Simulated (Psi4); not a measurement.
# UDSD-PBEP86/def2-SVPD (density fitting for correlation) run of AlNH3O (SMILES [NH2][Al][OH])

What is the vertical ionisation energy of AlNH3O at UDSD-PBEP86/def2-SVPD (density fitting for correlation)? 

The calculation is run with Psi4 1.11.

### 1 The molecule

The species is AlNH3O (6 atoms), meant as a doublet with charge 0. As SMILES, `[NH2][Al][OH]`. The shape is that of a PBE0-D4/def2-TZVP optimisation. This is one conformer, not always the lowest.

Bond lengths: N1–Al2 1.769 Å, Al2–O3 1.705 Å, N1–H4 1.009 Å, N1–H5 1.006 Å, O3–H6 0.956 Å. Angles: N1–Al2–O3 116.1°, Al2–N1–H4 124.1°, Al2–N1–H5 125.0°, Al2–O3–H6 122.8°, H4–N1–H5 110.9°.

### 2 A single-point energy at UDSD-PBEP86/def2-SVPD (density fitting for correlation)

Input file input.dat:

```
memory 2.2 GB

molecule {
  0 2
  N     -0.923900     0.240200    -0.760800
  Al     0.595200     0.601300     0.070700
  O      1.194100    -0.618500     1.101200
  H     -1.434300    -0.623600    -0.657200
  H     -1.394700     0.861600    -1.396800
  H      2.005700    -0.525100     1.596800
  symmetry c1
}

set reference uks
set puream true
set e_convergence 1e-09
set d_convergence 1e-08
set scf_type pk
set dft_radial_points 99
set dft_spherical_points 590
set num_frozen_docc 7
set maxiter 100

result = energy("dsd-pbep86/def2-SVPD")
print_variables()
```

Run with:

```bash
$ psi4 input.dat output.dat -n 1
```

output.dat:

```text
[...]
  Running in c1 symmetry.
[...]
  Nuclear repulsion =   93.731213434316217
[...]
  Multiplicity = 2
[...]
  Nalpha       = 16
  Nbeta        = 15
[...]
    Number of basis functions: 91
[...]
   @UKS iter   1:  -373.08230688613230   -6.83218e-01   8.69370e-03 DIIS/ADIIS
[...]
   @UKS iter  13:  -373.35538944219235   -4.66116e-12   3.43046e-09 DIIS
[...]
   @S^2 Observed:                7.521127875E-01
[...]
    Orbital Energies [Eh]
    ---------------------
    Alpha Occupied:
       1A    -57.610049     2A    -20.044611     3A    -15.100311
       4A     -4.634395     5A     -3.032431     6A     -3.030559
       7A     -3.027672     8A     -1.178454     9A     -1.003723
      10A     -0.627166    11A     -0.587832    12A     -0.527319
      13A     -0.477963    14A     -0.442341    15A     -0.356059
      16A     -0.275355
    Alpha Virtual:
      17A      0.038565    18A      0.049398    19A      0.064585
      20A      0.102747    21A      0.117322    22A      0.129605
      23A      0.144919    24A      0.154751    25A      0.162253
[...]
  @UKS Final Energy:  -373.35538944219235
   => Energetics <=
    Nuclear Repulsion Energy =             93.7312134343162171
    One-Electron Energy =                -703.4840028035205250
    Two-Electron Energy =                 246.4328708808421879
    DFT Exchange-Correlation Energy =     -10.0354709538302913
    Empirical Dispersion Energy =           0.0000000000000000
    VV10 Nonlocal Energy =                  0.0000000000000000
    Total Energy =                       -373.3553894421923474
  UHF NO Occupations:
  HONO-2 :   14  A 1.9995904
  HONO-1 :   15  A 1.9995240
[...]
 Multipole Moments:
 ------------------------------------------------------------------------------------
     Multipole            Electronic (a.u.)      Nuclear  (a.u.)        Total (a.u.)
 ------------------------------------------------------------------------------------
 L = 1.  Multiply by 2.5417464519 to convert [e a0] to [Debye]
 Dipole X            :          2.0716613           -1.9880953            0.0835661
 Dipole Y            :          1.4786359           -1.1262401            0.3523959
 Dipole Z            :          0.6252297           -0.7510462           -0.1258165
 Magnitude           :                                                    0.3834005
[...]
```

It took 23 s on 1 thread of Intel Xeon Platinum 8488C (Sapphire Rapids), shared host; peak memory 1.1 GiB.

### 3 The singlet cation

Input file alh3no.py:

```python
import psi4

psi4.set_memory('2200 MB')
psi4.set_num_threads(1)
psi4.set_output_file('psi4.out', False)

mol = psi4.geometry("""
1 1
N
Al 1 1.769025
O 2 1.705439 1 116.07671
H 1 1.008658 2 124.12916 3 -0.00199
H 1 1.006125 4 110.91983 2 179.99754
H 3 0.95553 2 122.80363 1 -179.99891
symmetry c1
""")

psi4.set_options({
    'basis': 'def2-SVPD',
    'puream': True,
    'e_convergence': 1e-09,
    'd_convergence': 1e-08,
    'scf_type': 'pk',
    'dft_radial_points': 99,
    'dft_spherical_points': 590,
    'num_frozen_docc': 7,
})

E = psi4.energy('DSD-PBEP86', molecule=mol)
print(f'DSD-PBEP86 energy: {E:.10f} Eh')
```

Run with:

```bash
$ python alh3no.py
```

psi4.out:

```text
[...]
  Running in c1 symmetry.
[...]
  Nuclear repulsion =   93.731226671658803
[...]
  Multiplicity = 1
[...]
  Nalpha       = 15
  Nbeta        = 15
[...]
    Number of basis functions: 91
[...]
   @RKS iter   1:  -372.80371547731437   -4.04626e-01   8.29889e-03 ADIIS/DIIS
[...]
   @RKS iter  12:  -373.06067579536727   -2.27374e-12   2.75491e-09 DIIS
[...]
    Orbital Energies [Eh]
    ---------------------
    Doubly Occupied:
       1A    -57.931462     2A    -20.284180     3A    -15.323361
       4A     -4.947250     5A     -3.345243     6A     -3.345040
       7A     -3.340722     8A     -1.403792     9A     -1.213391
      10A     -0.851951    11A     -0.795487    12A     -0.740233
      13A     -0.686964    14A     -0.669665    15A     -0.569974
[...]
  @RKS Final Energy:  -373.06067579536727
   => Energetics <=
    Nuclear Repulsion Energy =             93.7312266716588027
    One-Electron Energy =                -695.5952040426809617
    Two-Electron Energy =                 238.7568121124951972
    DFT Exchange-Correlation Energy =      -9.9535105368402608
    Empirical Dispersion Energy =           0.0000000000000000
    VV10 Nonlocal Energy =                  0.0000000000000000
    Total Energy =                       -373.0606757953672741
[...]
 Multipole Moments:
 ------------------------------------------------------------------------------------
     Multipole            Electronic (a.u.)      Nuclear  (a.u.)        Total (a.u.)
 ------------------------------------------------------------------------------------
 L = 1.  Multiply by 2.5417464519 to convert [e a0] to [Debye]
 Dipole X            :         -0.0000191            0.0000230            0.0000039
 Dipole Y            :          2.5853235           -0.7350636            1.8502598
 Dipole Z            :          3.2130857           -2.2901287            0.9229570
 Magnitude           :                                                    2.0676825
[...]
```

Standard output:

```text
DSD-PBEP86 energy: -373.2916635501 Eh
```

Run time: 17 s. Hardware: 1 thread of Intel Xeon Platinum 8488C (Sapphire Rapids), shared host; peak memory 1.1 GiB.

### 4 What came out

Level: UDSD-PBEP86/def2-SVPD (density fitting for correlation), 7 core orbitals frozen.

| quantity | value |
| --- | --- |
| doublet AlNH3O: total energy | -373.58392 Eh |
| doublet AlNH3O: HOMO energy (SCF part's orbitals) (highest over α and β) | -7.49 eV |
| doublet AlNH3O: LUMO energy (SCF part's orbitals) (lowest over α and β) | -0.53 eV |
| doublet AlNH3O: ⟨S²⟩ | 0.752 |
| singlet cation: total energy | -373.29166 Eh |
| singlet cation: HOMO energy (SCF part's orbitals) | -15.51 eV |
| singlet cation: LUMO energy (SCF part's orbitals) | -8.37 eV |
| singlet cation: HOMO–LUMO gap (SCF part's orbitals) | 7.14 eV |
| vertical ionisation energy (to the singlet cation) | 7.953 eV |

In words: Removing an electron at fixed nuclei costs 7.95 eV (767 kJ/mol).
